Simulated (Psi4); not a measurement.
# C3H8S (1-propanethiol): HF/3-21G

Aim: the energy change on altering one bond length of C3H8S (1-propanethiol) at HF/3-21G, from 2 runs. 

The calculation is run with Psi4 1.11.

4 further runs of the same task are left out: 3 that didn't finish, 1 set aside as unsound or not needed.

**1. The molecule**

C3H8S has 12 atoms, charge 0, and is taken as a singlet. SMILES: `CCCS`. The shape is that of a PBE0-D4/def2-TZVP optimisation. This is one conformer, not always the lowest.

Bond lengths: C1–C2 1.517 Å, C2–C3 1.519 Å, C3–S4 1.814 Å, C1–H5 1.094 Å, C1–H6 1.092 Å, C1–H7 1.092 Å, C2–H8 1.097 Å, C2–H9 1.094 Å, C3–H10 1.092 Å, C3–H11 1.093 Å, S4–H12 1.342 Å. Some angles: C1–C2–C3 113.9°, C2–C3–S4 115.3°, C1–C2–H8 109.5°, C1–C2–H9 109.9°, C3–C2–H8 107.6°, C3–C2–H9 109.0°, C2–C1–H5 111.2°, C2–C1–H6 111.2°, C2–C1–H7 111.1°, C2–C3–H10 110.3°.

**2. Energy and gradient at HF/3-21G**

c3h8s.json reads:

```json
{
 "schema_name": "qcschema_input",
 "schema_version": 1,
 "molecule": {
  "schema_name": "qcschema_molecule",
  "schema_version": 2,
  "symbols": ["C", "C", "C", "S", "H", "H", "H", "H", "H", "H", "H", "H"],
  "geometry": [-2.42508554, -0.71658415, -0.51551729, 0.08541562, -1.3696735, 0.70600168, 2.23101066, 0.39041742, -0.0296687, 1.90994619, 3.62543957, 1.05805766, -2.26691546, -0.67992346, -2.57701952, -3.10047365, 1.13251287, 0.10639158, -3.87299369, -2.10137545, -0.02286569, 0.63797154, -3.29190291, 0.16383926, -0.11130487, -1.36683891, 2.76429138, 4.00168404, -0.24415262, 0.82127497, 2.51787109, 0.40213372, -2.07454134, 0.04837699, 4.3235044, -0.51495037],
  "molecular_charge": 0,
  "molecular_multiplicity": 1,
  "fix_symmetry": "c1",
  "fix_com": true,
  "fix_orientation": true
 },
 "driver": "gradient",
 "model": {
  "method": "scf",
  "basis": "3-21G"
 },
 "keywords": {
  "puream": true,
  "e_convergence": 1e-09,
  "d_convergence": 1e-08,
  "scf_type": "pk"
 }
}
```

The run is started by

```bash
$ psi4 --qcschema c3h8s.json -n 1 --memory 1600MB
```

stdout:

```text
[...]
  Running in c1 symmetry.
[...]
  Nuclear repulsion =  167.166507723071703
[...]
  Multiplicity = 1
[...]
  Nalpha       = 21
  Nbeta        = 21
[...]
    Number of basis functions: 56
[...]
   @RHF iter   1:  -513.09672017545586   -5.54888e-01   5.42261e-03 ADIIS/DIIS
[...]
   @RHF iter  11:  -513.16315887589644   -1.02318e-12   4.50836e-09 DIIS
[...]
    Orbital Energies [Eh]
    ---------------------
    Doubly Occupied:
       1A    -91.301631     2A    -11.209005     3A    -11.176609
       4A    -11.163696     5A     -8.902347     6A     -6.577636
       7A     -6.575380     8A     -6.572376     9A     -1.101392
      10A     -1.001772    11A     -0.900275    12A     -0.797618
      13A     -0.648849    14A     -0.628308    15A     -0.577414
      16A     -0.552567    17A     -0.508753    18A     -0.490871
      19A     -0.477726    20A     -0.437188    21A     -0.358300
[...]
  @RHF Final Energy:  -513.16315887589644
   => Energetics <=
    Nuclear Repulsion Energy =            167.1665077230717031
    One-Electron Energy =               -1036.7399100100415126
    Two-Electron Energy =                 356.4102434110733384
    Total Energy =                       -513.1631588758964426
[...]
 Multipole Moments:
 ------------------------------------------------------------------------------------
     Multipole            Electronic (a.u.)      Nuclear  (a.u.)        Total (a.u.)
 ------------------------------------------------------------------------------------
 L = 1.  Multiply by 2.5417464519 to convert [e a0] to [Debye]
 Dipole X            :        -28.0756528           27.7613995           -0.3142534
 Dipole Y            :        -46.6388720           46.0059494           -0.6329226
 Dipole Z            :        -17.0371927           16.5602370           -0.4769557
 Magnitude           :                                                    0.8525450
[...]
  -Total Gradient:
     Atom            X                  Y                   Z
    ------   -----------------  -----------------  -----------------
       1        0.015117566742    -0.005150534247     0.007980622745
       2       -0.005201354540     0.014694976172    -0.013046983309
       3       -0.020569821426     0.025990114898     0.015987608574
       4        0.002078615291    -0.026885919338    -0.011149419419
       5       -0.000005061553     0.000389441937    -0.005664479687
       6       -0.001614901431     0.005763802445     0.001562293927
       7       -0.004198865233    -0.003412420274     0.000920616946
       8        0.002176476692    -0.006129124508    -0.001064605122
       9       -0.000247807872    -0.000586053903     0.006692722557
      10        0.007282066896    -0.000905212651     0.003317979063
      11        0.001971031166     0.000679345278    -0.007585453368
      12        0.003212055257    -0.004448415822     0.002049097092
[...]
```

Run time: 3.6 s. Hardware: 1 thread of Intel Xeon Platinum 8259CL at 2.50GHz (Skylake/Cascade Lake), shared host; peak memory 0.2 GiB.

**3. The distorted shape: a single-point energy at HF/3-21G**

c3h8s.xyz reads:

```xyz
12
C3H8S
C     -1.325149    -0.388900     0.272633
C      0.003351    -0.734500     0.919033
C      1.138751     0.196900     0.529733
S      0.968851     1.908800     1.105333
H     -1.199600    -0.359800    -1.363700
H     -1.682549     0.589600     0.601733
H     -2.091349    -1.121700     0.533333
H      0.295751    -1.751700     0.632133
H     -0.100749    -0.733000     2.008233
H      2.075751    -0.138900     0.980033
H      1.290551     0.203100    -0.552367
H     -0.016249     2.278200     0.272933
```

c3h8s.py reads:

```python
import psi4

psi4.set_memory(1600000000)
psi4.set_num_threads(1)
psi4.set_output_file('run.log', False)

with open('c3h8s.xyz') as f:
    atoms = ''.join(f.readlines()[2:])
mol = psi4.geometry('0 1\n' + atoms + 'symmetry c1\nno_reorient\nno_com')

psi4.set_options({
    'basis': '3-21G',
    'reference': 'rhf',
    'puream': True,
    'e_convergence': 1e-09,
    'd_convergence': 1e-08,
    'scf_type': 'pk',
})

E = psi4.energy('hf')
print(f'hf energy: {E:.10f} Eh')
```

The run is started by

```bash
$ python c3h8s.py
```

run.log:

```text
[...]
  Running in c1 symmetry.
[...]
  Nuclear repulsion =  165.495092088764380
[...]
  Multiplicity = 1
[...]
  Nalpha       = 21
  Nbeta        = 21
[...]
    Number of basis functions: 56
[...]
   @RHF iter   1:  -513.00799216415430   -7.41036e-01   5.34129e-03 ADIIS/DIIS
[...]
   @RHF iter  11:  -513.08038360730006   -2.95586e-12   8.79160e-09 DIIS
[...]
    Orbital Energies [Eh]
    ---------------------
    Doubly Occupied:
       1A    -91.303189     2A    -11.217953     3A    -11.210916
       4A    -11.185652     5A     -8.903954     6A     -6.579241
       7A     -6.576980     8A     -6.573998     9A     -1.103506
      10A     -0.999345    11A     -0.894096    12A     -0.791694
      13A     -0.649004    14A     -0.635511    15A     -0.561296
      16A     -0.546331    17A     -0.518211    18A     -0.484521
      19A     -0.440221    20A     -0.416514    21A     -0.360381
[...]
  @RHF Final Energy:  -513.08038360730006
   => Energetics <=
    Nuclear Repulsion Energy =            165.4950920887643804
    One-Electron Energy =               -1033.2459215623960063
    Two-Electron Energy =                 354.6704458663315336
    Total Energy =                       -513.0803836073000639
[...]
 Multipole Moments:
 ------------------------------------------------------------------------------------
     Multipole            Electronic (a.u.)      Nuclear  (a.u.)        Total (a.u.)
 ------------------------------------------------------------------------------------
 L = 1.  Multiply by 2.5417464519 to convert [e a0] to [Debye]
 Dipole X            :        -24.8144667           24.5189905           -0.2954762
 Dipole Y            :        -45.8932260           45.2544054           -0.6388207
 Dipole Z            :        -59.0056083           58.8197155           -0.1858928
 Magnitude           :                                                    0.7279795
[...]
```

On the terminal:

```text
hf energy: -513.0803836073 Eh
```

Wall time 2.4 s (1 thread of Intel Xeon Platinum 8259CL at 2.50GHz (Skylake/Cascade Lake), shared host); peak memory 0.2 GiB.

**4. Summary of results**

At HF/3-21G:

```
                                                         quantity          value
                                        first shape: total energy  -513.16316 Eh
                                       first shape: dipole moment         2.17 D
                                         first shape: HOMO energy       -9.75 eV
                                         first shape: LUMO energy        5.31 eV
                                       first shape: HOMO–LUMO gap       15.06 eV
                            first shape: largest force on an atom     1.892 eV/Å
                                    distorted shape: total energy  -513.08038 Eh
                                   distorted shape: dipole moment         1.85 D
                                     distorted shape: HOMO energy       -9.81 eV
                                     distorted shape: LUMO energy        4.53 eV
                                   distorted shape: HOMO–LUMO gap       14.34 eV
energy change with the C1–H5 bond stretched from 1.094 to 1.641 Å       2.252 eV
```

With the C1–H5 bond stretched from 1.094 to 1.641 Å the energy rises by 2.25 eV (217 kJ/mol). The first shape isn't relaxed at this level, so the change isn't measured from a minimum. The largest force (first shape) is 1.89 eV/Å: the shape isn't a stationary point for this species at this level.
